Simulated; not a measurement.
Nudged elastic band run: CH₆BCl

The input (input.yaml):

```yaml
crystal:
  periodic: [false, false, false]
  atoms:
    - { symbol: B, position_ang: [0.023217, 0.162067, 0.287284] }
    - { symbol: C, position_ang: [0.064281, 0.404025, 1.83077] }
    - { symbol: H, position_ang: [-0.866587, 0.175741, 2.35885] }
    - { symbol: H, position_ang: [0.908321, -0.065492, 2.34507] }
    - { symbol: H, position_ang: [0.214005, 1.492386, 1.937526] }
    - { symbol: H, position_ang: [1.036525, 0.020253, -0.333069] }
    - { symbol: H, position_ang: [-1.002014, 0.262516, -0.321363] }
    - { symbol: Cl, position_ang: [-0.306176, -2.77237, 0.393662] }
    - { symbol: H, position_ang: [-0.505572, -2.865926, 1.660869] }
basis:
  gaussian: { orbitals: "6-31G*" }
hamiltonian:
  xc: cam_b3lyp
neb:
  order_check: false
  images: 7
  f_tol: 0.5
  max_iterations: 60
  final_atoms:
    - { symbol: B, position_ang: [-0.0767103, -0.65775903, -0.78552868] }
    - { symbol: C, position_ang: [-0.010661, 0.01237559, 2.66566194] }
    - { symbol: H, position_ang: [-0.8885395, 0.3130674, 3.24110945] }
    - { symbol: H, position_ang: [0.8777007, 0.05945955, 3.2989463] }
    - { symbol: H, position_ang: [0.11475843, 0.69130205, 1.81775578] }
    - { symbol: H, position_ang: [1.03170879, -0.2281834, -0.78055066] }
    - { symbol: H, position_ang: [-1.04988175, 0.02427719, -0.77088657] }
    - { symbol: Cl, position_ang: [-0.28665267, -2.38942286, -0.83514259] }
    - { symbol: H, position_ang: [-0.1457227, -1.0119165, 2.30823403] }
  initial_path:
    images:
      - { positions_ang: [[0.023217, 0.162067, 0.287284], [0.064281, 0.404025, 1.83077], [-0.866587, 0.175741, 2.35885], [0.908321, -0.065492, 2.34507], [0.214005, 1.492386, 1.937526], [1.036525, 0.020253, -0.333069], [-1.002014, 0.262516, -0.321363], [-0.306176, -2.77237, 0.393662], [-0.505572, -2.865926, 1.660869]] }
      - { positions_ang: [[0.01580165, 0.11396304, 0.21313047], [0.04885993, 0.30855023, 1.85806318], [-0.89849338, 0.0617359, 2.34997379], [0.87482357, -0.21817317, 2.34025275], [0.21870996, 1.38248563, 2.0235864], [1.0327137, 0.00444738, -0.40204653], [-1.011432, 0.18444919, -0.39083159], [-0.29786767, -2.59009849, 0.47710865], [-0.41711577, -2.43415971, 1.6903619]] }
      - { positions_ang: [[0.0083863, 0.06585908, 0.13897694], [0.03343886, 0.21307547, 1.88535636], [-0.93039975, -0.0522692, 2.34109758], [0.84132614, -0.37085434, 2.33543549], [0.22341493, 1.27258526, 2.10964679], [1.0289024, -0.01135825, -0.47102406], [-1.02085001, 0.10638238, -0.46030019], [-0.28955934, -2.40782697, 0.5605553], [-0.32865954, -2.00239343, 1.71985479]] }
      - { positions_ang: [[0.00097095, 0.01775512, 0.06482341], [0.0180178, 0.1176007, 1.91264955], [-0.96230613, -0.1662743, 2.33222136], [0.80782871, -0.52353551, 2.33061824], [0.22811989, 1.16268489, 2.19570719], [1.02509111, -0.02716387, -0.54000159], [-1.03026801, 0.02831557, -0.52976878], [-0.28125102, -2.22555546, 0.64400195], [-0.2402033, -1.57062714, 1.74934769]] }
      - { positions_ang: [[-0.0064444, -0.03034883, -0.00933012], [0.00259673, 0.02212594, 1.93994273], [-0.9942125, -0.2802794, 2.32334515], [0.77433127, -0.67621669, 2.32580098], [0.23282486, 1.05278452, 2.28176758], [1.02127981, -0.04296949, -0.60897912], [-1.03968601, -0.04975124, -0.59923738], [-0.27294269, -2.04328394, 0.7274486], [-0.15174707, -1.13886086, 1.77884058]] }
      - { positions_ang: [[-0.02401087, -0.18720138, -0.20337976], [-0.0007177, 0.01968835, 2.12137253], [-0.96779425, -0.1319427, 2.55278622], [0.80017363, -0.49229763, 2.56908731], [0.20330825, 0.96241391, 2.16576463], [1.02388705, -0.08927297, -0.65187201], [-1.04223495, -0.03124413, -0.64214967], [-0.27637018, -2.12981867, 0.3368008], [-0.15024098, -1.10712477, 1.91118894]] }
      - { positions_ang: [[-0.04157735, -0.34405393, -0.3974294], [-0.00403213, 0.01725077, 2.30280234], [-0.941376, 0.016394, 2.7822273], [0.82601599, -0.30837857, 2.81237364], [0.17379165, 0.87204329, 2.04976168], [1.0264943, -0.13557645, -0.69476489], [-1.04478388, -0.01273702, -0.68506197], [-0.27979768, -2.2163534, -0.053847], [-0.14873489, -1.07538868, 2.04353731]] }
      - { positions_ang: [[-0.05914382, -0.50090648, -0.59147904], [-0.00734657, 0.01481318, 2.48423214], [-0.91495775, 0.1647307, 3.01166837], [0.85185834, -0.12445951, 3.05565997], [0.14427504, 0.78167267, 1.93375873], [1.02910155, -0.18187993, -0.73765778], [-1.04733282, 0.00577008, -0.72797427], [-0.28322517, -2.30288813, -0.44449479], [-0.14722879, -1.04365259, 2.17588567]] }
      - { positions_ang: [[-0.0767103, -0.65775903, -0.78552868], [-0.010661, 0.01237559, 2.66566194], [-0.8885395, 0.3130674, 3.24110945], [0.8777007, 0.05945955, 3.2989463], [0.11475843, 0.69130205, 1.81775578], [1.03170879, -0.2281834, -0.78055066], [-1.04988175, 0.02427719, -0.77088657], [-0.28665267, -2.38942286, -0.83514259], [-0.1457227, -1.0119165, 2.30823403]] }
```

Launched with:

```bash
$ dft run input.yaml --threads 2 --pin off --max-ram 3072MiB --backend cpu --events-out ev --progress --plain --runs-dir out
```

Output, in part (warnings, iteration lines, the closing report on the highest movable image, with atoms numbered from 0):

```
NEB end point (image 0): max|allowed force component| = 1.642e-2 eV/Å (the criterion of neb.relax_end_points is 1.000e-1)
NEB end point (image 8): max|allowed force component| = 2.889e-2 eV/Å (the criterion of neb.relax_end_points is 1.000e-1)
NEB iter   1: max|band force component| = 1.158e1 eV/Å  barrier→ = 3.6556 eV  barrier← = 4.8386 eV  Δτ_max = 0.2000 Å  (220 SCF iters)
NEB iter   2: max|band force component| = 2.703e0 eV/Å  barrier→ = 1.9803 eV  barrier← = 3.1633 eV  Δτ_max = 0.1998 Å  (199 SCF iters)
NEB iter   3: max|band force component| = 2.502e0 eV/Å  barrier→ = 1.4292 eV  barrier← = 2.6122 eV  Δτ_max = 0.2000 Å  (195 SCF iters)
NEB iter   4: max|band force component| = 2.485e0 eV/Å  barrier→ = 1.0682 eV  barrier← = 2.2512 eV  Δτ_max = 0.2000 Å  (192 SCF iters)
NEB iter   5: max|band force component| = 2.247e0 eV/Å  barrier→ = 0.7043 eV  barrier← = 1.8873 eV  Δτ_max = 0.1902 Å  (193 SCF iters)
NEB iter   6: max|band force component| = 1.526e0 eV/Å  barrier→ = 0.6864 eV  barrier← = 1.8694 eV  Δτ_max = 0.1449 Å  (194 SCF iters)
NEB iter   7: max|band force component| = 5.276e-1 eV/Å  barrier→ = 0.6006 eV  barrier← = 1.7836 eV  Δτ_max = 0.0561 Å  (182 SCF iters)
NEB iter   8: max|band force component| = 8.623e-1 eV/Å  barrier→ = 0.5918 eV  barrier← = 1.7748 eV  CI = image 3  Δτ_max = 0.2000 Å  (172 SCF iters)
NEB iter   9: max|band force component| = 9.469e-1 eV/Å  barrier→ = 0.8084 eV  barrier← = 1.9914 eV  CI = image 3  Δτ_max = 0.0993 Å  (190 SCF iters)
NEB iter  10: max|band force component| = 5.567e-1 eV/Å  barrier→ = 0.8094 eV  barrier← = 1.9924 eV  CI = image 3  Δτ_max = 0.1024 Å  (178 SCF iters)
NEB iter  11: max|band force component| = 1.776e0 eV/Å  barrier→ = 0.8062 eV  barrier← = 1.9892 eV  CI = image 3  Δτ_max = 0.0504 Å  (179 SCF iters)
NEB iter  12: max|band force component| = 3.506e-1 eV/Å  barrier→ = 0.8042 eV  barrier← = 1.9872 eV  CI = image 3  Δτ_max = 0.0000 Å  (336 SCF iters)
Total energy: -14330.93961118 eV, -526.6523168513 hartree
Atom 0 at    -0.038773    -0.266335     0.264668 Å, force    -0.013832     0.016363     0.091588 eV/Å
Atom 1 at    -0.010629     0.052069     1.930533 Å, force     0.017059    -0.034552    -0.082652 eV/Å
Atom 2 at    -0.967021     0.011392     2.455317 Å, force     0.000054    -0.006317     0.024985 eV/Å
Atom 3 at     0.786574    -0.344900     2.566267 Å, force     0.013546     0.011643     0.007383 eV/Å
Atom 4 at     0.234838     1.109402     1.769646 Å, force    -0.021417    -0.000149    -0.014363 eV/Å
Atom 5 at     1.025132    -0.144210    -0.245165 Å, force     0.006444    -0.011654     0.009534 eV/Å
Atom 6 at    -1.055709     0.098073    -0.225255 Å, force     0.014026     0.002221    -0.012140 eV/Å
Atom 7 at    -0.281721    -2.423099     0.333829 Å, force    -0.003468    -0.019609    -0.018316 eV/Å
Atom 8 at    -0.126692    -1.279193     1.309759 Å, force    -0.012412     0.042053    -0.006018 eV/Å
Dipole moment:     0.049856     0.338356     0.408091 e Å
```

The run converged. The threshold of 0.5 eV/Å is loose, so the images may lie well off the minimum-energy path. Another band between the same ends (7 images) ends at a top of the same energy, where a vibrational analysis finds 1 clearly imaginary mode. The orbitals stay closed-shell, which can raise the energy where a bond breaks towards radicals; this wasn't checked here.

Final band (atoms are numbered from 1 in the order of the input):

```
image  path coordinate (Å)  energy (kcal/mol)  B1–C2 (Å)  Cl8–H9 (Å)  B1–Cl8 (Å)
    0                 0.00                0.0       1.56        1.29        2.95
    1                 0.70                0.6       1.57        1.29        2.95
    2                 1.40                4.7       1.58        1.30        2.71
    3                 2.10               18.5       1.70        1.51        2.17
    4                 2.69               -4.2       2.04        1.98        1.89
    5                 3.27              -19.6       2.50        2.36        1.78
    6                 3.85              -25.4       2.90        2.74        1.75
    7                 4.43              -26.6       3.21        3.15        1.75
    8                 5.00              -27.3       3.52        3.43        1.75
```

The run took 120 s on 2 threads of Arm Neoverse V1, on a shared host, peak memory 0.13 GiB.
